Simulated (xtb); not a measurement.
**C3H3F3 (SMILES C=C(F)C(F)F): GFN2-xTB**

Wanted: a structure relaxation of C3H3F3. 

The calculation is run with xtb 6.7.1.

4 further runs of the same task are left out: 1 that didn't finish, 3 set aside as unsound or not needed.

## (1) Starting point

C3H3F3 has 9 atoms, charge 0, and is taken as a singlet. As SMILES, `C=C(F)C(F)F`. The shape comes from a force field and isn't a relaxed structure. This is one conformer, not always the lowest. The run starts from this shape.

Bond lengths: C1–C2 1.363 Å, C2–F3 1.327 Å, C2–C4 1.490 Å, C4–F5 1.423 Å, C4–F6 1.403 Å, C1–H7 1.094 Å, C1–H8 1.027 Å, C4–H9 1.022 Å. Some angles: C1–C2–F3 115.2°, C1–C2–C4 129.2°, F3–C2–C4 115.4°, C2–C4–F5 109.9°, C2–C4–F6 110.2°, F5–C4–F6 102.4°, C2–C1–H7 116.7°, C2–C1–H8 120.9°, C2–C4–H9 115.1°, F5–C4–H9 110.6°.

## (2) A geometry optimisation at GFN2-xTB

Input file xtb.inp:

```
$chrg 0
$spin 0
$end
```

Input file geom.xyz:

```xyz
9

C     -0.04700    -1.41500     0.34220
C      0.34110    -0.10960     0.40260
F      1.23960     0.16930     1.33780
C     -0.01870     1.02270    -0.49660
F     -0.93470     0.57900    -1.49110
F     -0.77310     1.97590     0.20440
H     -0.80910    -1.66790    -0.40020
H      0.31700    -2.10410     1.01080
H      0.77340     1.50350    -0.92700
```

Launch:

```bash
xtb geom.xyz --json -o --gfn 2 --input xtb.inp --parallel 1 | tee xtb.out
```

What it wrote:

```text
* xtb version 6.7.1
   ID    Z sym.   atoms
    1    6 C      1, 2, 4
    2    9 F      3, 5, 6
    3    1 H      7-9

           -------------------------------------------------
          |                Calculation Setup                |
           -------------------------------------------------

          program call               : xtb geom.xyz --json -o --gfn 2 --input xtb.inp --parallel 1
          coordinate file            : geom.xyz
          omp threads                :                     1

           -------------------------------------------------
          |                 G F N 2 - x T B                 |
           -------------------------------------------------

      * Hamiltonian:
        H0-scaling (s, p, d)           1.850000    2.230000    2.230000
        zeta-weighting                 0.500000
      * Dispersion:
        s8                             2.700000
        a1                             0.520000
        a2                             5.000000
        s9                             5.000000
      * Repulsion:
        kExp                           1.500000    1.000000
        rExp                           1.000000
      * Coulomb:
        alpha                          2.000000
        third order                    shell-resolved
        anisotropic                    true
        a3                             3.000000
        a5                             4.000000
        cn-shift                       1.200000
        cn-exp                         4.000000
        max-rad                        5.000000

          ...................................................
          :                      SETUP                      :
          :.................................................:
          :  # basis functions                  27          :
          :  # atomic orbitals                  27          :
          :  # shells                           15          :
          :  # electrons                        36          :
          :  max. iterations                   250          :
          :  Hamiltonian                  GFN2-xTB          :
          :  restarted?                      false          :
          :  GBSA solvation                  false          :
          :  PC potential                    false          :
          :  electronic temp.          300.0000000     K    :
          :  accuracy                    1.0000000          :
          :  -> integral cutoff          0.2500000E+02      :
          :  -> integral neglect         0.1000000E-07      :
          :  -> SCF convergence          0.1000000E-05 Eh   :
          :  -> wf. convergence          0.1000000E-03 e    :
          :  Broyden damping             0.4000000          :
          :  net charge                          0          :
          :  unpaired electrons                  0          :
          ...................................................

 iter      E             dE          RMSdq      gap      omega  full diag
   1    -22.1899851 -0.221900E+02  0.502E+00    4.94       0.0  T
   2    -22.2192139 -0.292288E-01  0.348E+00    4.78       1.0  T
   3    -22.2343509 -0.151370E-01  0.199E+00    4.79       1.0  T
[... 6 lines of this table left out ...]
  10    -22.2500738 -0.244870E-08  0.181E-04    4.75     183.8  T

   *** convergence criteria satisfied after 10 iterations ***

         #    Occupation            Energy/Eh            Energy/eV
      -------------------------------------------------------------
         1        2.0000           -0.8583113             -23.3558
       ...           ...                  ...                  ...
        12        2.0000           -0.5330915             -14.5062
        13        2.0000           -0.5260238             -14.3138
        14        2.0000           -0.5174705             -14.0811
[... 8 lines of this table left out ...]
        23                          0.0896612               2.4398
       ...                                ...                  ...
        27                          0.4553838              12.3916
      -------------------------------------------------------------
                  HL-Gap            0.1744088 Eh            4.7459 eV
             Fermi-level           -0.3629403 Eh           -9.8761 eV

 SCC (total)                   0 d,  0 h,  0 min,  0.003 sec
 SCC setup                      ...        0 min,  0.000 sec (  1.704%)
 Dispersion                     ...        0 min,  0.000 sec (  0.912%)
 classical contributions        ...        0 min,  0.000 sec (  0.282%)
 integral evaluation            ...        0 min,  0.001 sec ( 18.905%)
 iterations                     ...        0 min,  0.001 sec ( 45.233%)
 molecular gradient             ...        0 min,  0.001 sec ( 31.045%)
 printout                       ...        0 min,  0.000 sec (  1.721%)

[... 3 lines left out ...]
         :: total energy             -22.097864917513 Eh    ::
[... 39 lines left out ...]
          :   energy convergence         0.5000000E-05 Eh   :
          :   grad. convergence          0.1000000E-02 Eh/α :
[... 26 lines left out ...]
 * total energy  :   -22.0978649 Eh     change       -0.4312639E-10 Eh
[... 16 lines left out ...]
 * total energy  :   -22.1096471 Eh     change       -0.1178215E-01 Eh
[... 16 lines left out ...]
 * total energy  :   -22.1122437 Eh     change       -0.2596621E-02 Eh
[... 18 lines left out ...]
 * total energy  :   -22.1124302 Eh     change       -0.1865248E-03 Eh
[... 18 lines left out ...]
 * total energy  :   -22.1125747 Eh     change       -0.1444751E-03 Eh
[... 18 lines left out ...]
 * total energy  :   -22.1127213 Eh     change       -0.1466245E-03 Eh
[... 18 lines left out ...]
 * total energy  :   -22.1128606 Eh     change       -0.1392634E-03 Eh
[... 18 lines left out ...]
 * total energy  :   -22.1130067 Eh     change       -0.1461687E-03 Eh
[... 18 lines left out ...]
 * total energy  :   -22.1131631 Eh     change       -0.1563309E-03 Eh
[... 18 lines left out ...]
 * total energy  :   -22.1132303 Eh     change       -0.6718461E-04 Eh
[... 18 lines left out ...]
 * total energy  :   -22.1133152 Eh     change       -0.8495902E-04 Eh
[... 18 lines left out ...]
 * total energy  :   -22.1133681 Eh     change       -0.5291032E-04 Eh
[... 18 lines left out ...]
 * total energy  :   -22.1134140 Eh     change       -0.4588913E-04 Eh
[... 17 lines left out ...]
 * total energy  :   -22.1134380 Eh     change       -0.2397199E-04 Eh
[... 18 lines left out ...]
 * total energy  :   -22.1134669 Eh     change       -0.2890348E-04 Eh
[... 18 lines left out ...]
 * total energy  :   -22.1134975 Eh     change       -0.3056127E-04 Eh
[... 17 lines left out ...]
 * total energy  :   -22.1135196 Eh     change       -0.2210375E-04 Eh
[... 18 lines left out ...]
 * total energy  :   -22.1134632 Eh     change        0.5638031E-04 Eh
[... 18 lines left out ...]
 * total energy  :   -22.1135357 Eh     change       -0.7252583E-04 Eh
[... 17 lines left out ...]
 * total energy  :   -22.1135349 Eh     change        0.7810725E-06 Eh
[... 28 lines left out ...]
 * total energy  :   -22.1135447 Eh     change       -0.9798909E-05 Eh
[... 16 lines left out ...]
 * total energy  :   -22.1135455 Eh     change       -0.8192697E-06 Eh
[... 4 lines left out ...]
   *** GEOMETRY OPTIMIZATION CONVERGED AFTER 22 ITERATIONS ***
[... 2 lines left out ...]
 total energy gain   :        -0.0156806 Eh       -9.8397 kcal/mol
[... 15 lines left out ...]
 final structure:
[... 30 lines left out ...]
          |                Final Singlepoint                |
[... 18 lines left out ...]
          :  -> SCF convergence          0.1000000E-05 Eh   :
          :  -> wf. convergence          0.1000000E-03 e    :
[... 10 lines left out ...]
   *** convergence criteria satisfied after 3 iterations ***
[... 16 lines left out ...]
 SCC (total)                   0 d,  0 h,  0 min,  0.002 sec
 SCC setup                      ...        0 min,  0.000 sec (  1.676%)
 Dispersion                     ...        0 min,  0.000 sec (  0.663%)
 classical contributions        ...        0 min,  0.000 sec (  0.282%)
 integral evaluation            ...        0 min,  0.000 sec ( 23.733%)
 iterations                     ...        0 min,  0.000 sec ( 24.022%)
 molecular gradient             ...        0 min,  0.001 sec ( 47.349%)
 printout                       ...        0 min,  0.000 sec (  2.040%)

         :::::::::::::::::::::::::::::::::::::::::::::::::::::
         ::                     SUMMARY                     ::
         :::::::::::::::::::::::::::::::::::::::::::::::::::::
         :: total energy             -22.113545541397 Eh    ::
         :: gradient norm              0.000318673683 Eh/a0 ::
         :: HOMO-LUMO gap              5.220801115950 eV    ::
         ::.................................................::
         :: SCC energy               -22.264159081891 Eh    ::
         :: -> isotropic ES            0.037486606778 Eh    ::
         :: -> anisotropic ES         -0.000248573831 Eh    ::
         :: -> anisotropic XC         -0.011122783437 Eh    ::
         :: -> dispersion             -0.004036757089 Eh    ::
         :: repulsion energy           0.150613540494 Eh    ::
         :: add. restraining           0.000000000000 Eh    ::
         :: total charge               0.000000000000 e     ::
         :::::::::::::::::::::::::::::::::::::::::::::::::::::

           -------------------------------------------------
          |                Property Printout                |
           -------------------------------------------------

    * Orbital Energies and Occupations

         #    Occupation            Energy/Eh            Energy/eV
      -------------------------------------------------------------
         1        2.0000           -0.8626938             -23.4751
       ...           ...                  ...                  ...
         6        2.0000           -0.6233011             -16.9609
         7        2.0000           -0.6130342             -16.6815
         8        2.0000           -0.6038704             -16.4321
[... 18 lines of this table left out ...]
        27                          0.5705068              15.5243
      -------------------------------------------------------------
                  HL-Gap            0.1918609 Eh            5.2208 eV
             Fermi-level           -0.3622821 Eh           -9.8582 eV

     #   Z          covCN         q      C6AA      α(0)
     1   6 C        2.839    -0.093    30.323     9.024
     2   6 C        2.744     0.154    24.651     8.129
     3   9 F        0.787    -0.205    11.287     3.969
[... 5 lines of this table left out ...]
     9   1 H        0.923     0.085     1.930     2.173

 Mol. C6AA /au·bohr⁶  :        820.548461
 Mol. C8AA /au·bohr⁸  :      17950.470964
 Mol. α(0) /au        :         41.816538

Wiberg/Mayer (AO) data.
largest (>0.10) Wiberg bond orders for each atom

 ---------------------------------------------------------------------------
     #   Z sym  total        # sym  WBO       # sym  WBO       # sym  WBO
 ---------------------------------------------------------------------------
     1   6 C    3.981 --     2 C    1.908     7 H    0.968     8 H    0.966
     2   6 C    3.888 --     1 C    1.908     3 F    0.969     4 C    0.964
     3   9 F    1.113 --     2 C    0.969
     4   6 C    3.855 --     2 C    0.964     5 F    0.951     6 F    0.949
                             9 H    0.947
     5   9 F    1.049 --     4 C    0.951
     6   9 F    1.050 --     4 C    0.949
     7   1 H    0.991 --     1 C    0.968
     8   1 H    0.991 --     1 C    0.966
     9   1 H    0.993 --     4 C    0.947
 ---------------------------------------------------------------------------

Topologies differ in total number of bonds
Writing topology from bond orders to xtbtopo.mol

molecular dipole:
                 x           y           z       tot (Debye)
 q only:        0.086      -0.508       0.171
   full:        0.170      -0.452       0.180       1.310
molecular quadrupole (traceless):
                xx          xy          yy          xz          yz          zz
 q only:       -2.236       3.090       4.173      -2.083      -0.901      -1.938
  q+dip:       -3.136       4.499       6.552      -2.287      -2.179      -3.416
   full:       -2.945       3.915       5.555      -2.619      -1.488      -2.610

           -------------------------------------------------
          |                Geometry Summary                 |
           -------------------------------------------------

      molecular mass/u    :       96.0512394
   center of mass at/Å    :        0.0354769       0.3607446      -0.1108296
  moments of inertia/u·Å² :        0.9405412E+02   0.1949549E+03   0.2053379E+03
rotational constants/cm⁻¹ :        0.1792333E+00   0.8646939E-01   0.8209703E-01

 * 6 selected distances

     #   Z          #   Z                                           value/Å
     1   6 C        2   6 C                                       1.3180013
     4   6 C        5   9 F                                       1.3546055
     4   6 C        6   9 F                                       1.3558058 (max)
     1   6 C        7   1 H                                       1.0741401 (min)
     1   6 C        8   1 H                                       1.0748825
     4   6 C        9   1 H                                       1.1004627

 * 3 distinct bonds (by element types)

   Z      Z             #   av. dist./Å        max./Å        min./Å
   1 H    6 C           3     1.0831617     1.1004627     1.0741401
   6 C    6 C           1     1.3180013     1.3180013     1.3180013
   6 C    9 F           2     1.3552056     1.3558058     1.3546055

optimized geometry written to: xtbopt.xyz

           -------------------------------------------------
          | TOTAL ENERGY              -22.113545541397 Eh   |
          | GRADIENT NORM               0.000318673683 Eh/α |
          | HOMO-LUMO GAP               5.220801115950 eV   |
           -------------------------------------------------

------------------------------------------------------------------------
------------------------------------------------------------------------
 total:
 * wall-time:     0 d,  0 h,  0 min,  0.060 sec
 *  cpu-time:     0 d,  0 h,  0 min,  0.060 sec
 * ratio c/w:     1.000 speedup
 SCF:
 * wall-time:     0 d,  0 h,  0 min,  0.003 sec
 *  cpu-time:     0 d,  0 h,  0 min,  0.003 sec
 * ratio c/w:     1.000 speedup
 ANC optimizer:
 * wall-time:     0 d,  0 h,  0 min,  0.052 sec
 *  cpu-time:     0 d,  0 h,  0 min,  0.052 sec
 * ratio c/w:     1.000 speedup
```

Standard error:

```text
normal termination of xtb
```

It also wrote xtbopt.xyz:

```text
9
 energy: -22.113545541397 gnorm: 0.000318673683 xtb: 6.7.1
C           -0.16758925972439       -1.32824490281000        0.43993029380288
C            0.44577537147062       -0.16811542033280        0.31741282005481
F            1.62834564016867        0.07894617398446        0.91319309842384
C           -0.06078713797542        1.01364513205468       -0.47277473937342
F           -0.36802285661418        0.64758210302753       -1.74027610829853
F           -1.20882854811990        1.49730269887699        0.06228151980821
H           -1.11075346286913       -1.49331346543386       -0.04686578108408
H            0.25614722469732       -2.12568056943425        1.02295332800890
H            0.67421302896638        1.83167825006724       -0.51295443134255
```

It took 0.078 s on 1 thread of Intel Xeon 6975P-C (Granite Rapids), shared host.

Steps, from the record of the run:

```
step  energy from the first frame kept (eV)
   0                                 0.0000
   1                                -0.3206
   2                                -0.3913
   3                                -0.3963
   4                                -0.4003
   5                                -0.4043
   6                                -0.4081
   7                                -0.4120
   8                                -0.4163
   9                                -0.4181
  10                                -0.4204
  11                                -0.4219
  12                                -0.4231
  13                                -0.4238
  14                                -0.4246
  15                                -0.4254
  16                                -0.4260
  17                                -0.4245
  18                                -0.4264
  19                                -0.4264
  20                                -0.4267
  21                                -0.4267
```

After the run. Bond lengths: C1–C2 1.318 Å, C2–F3 1.347 Å, C2–C4 1.509 Å, C4–F5 1.355 Å, C4–F6 1.356 Å, C1–H7 1.074 Å, C1–H8 1.075 Å, C4–H9 1.100 Å. Some angles: C1–C2–F3 121.9°, C1–C2–C4 125.6°, F3–C2–C4 112.5°, C2–C4–F5 110.8°, C2–C4–F6 110.9°, F5–C4–F6 105.9°, C2–C1–H7 120.1°, C2–C1–H8 121.3°, C2–C4–H9 112.1°, F5–C4–H9 108.6°.

## (3) What came out

At GFN2-xTB:

| quantity | value |
| --- | --- |
| total energy at the end | -22.11355 Eh |
| dipole moment | 1.31 D |
| HOMO energy | -12.47 eV |
| LUMO energy | -7.25 eV |
| HOMO–LUMO gap | 5.22 eV |
| dispersion energy | -10.60 kJ/mol |
| mean polarisability (D4 model) | 41.8 bohr³ |

What this shows: At the final geometry: Bond lengths: C1–C2 1.318 Å, C2–F3 1.347 Å, C2–C4 1.509 Å, C4–F5 1.355 Å, C4–F6 1.356 Å, C1–H7 1.074 Å, C1–H8 1.075 Å, C4–H9 1.100 Å. Some angles: C1–C2–F3 121.9°, C1–C2–C4 125.6°, F3–C2–C4 112.5°, C2–C4–F5 110.8°, C2–C4–F6 110.9°, F5–C4–F6 105.9°, C2–C1–H7 120.1°, C2–C1–H8 121.3°, C2–C4–H9 112.1°, F5–C4–H9 108.6°. The optimisation took 22 steps and changed the energy by -0.427 eV.
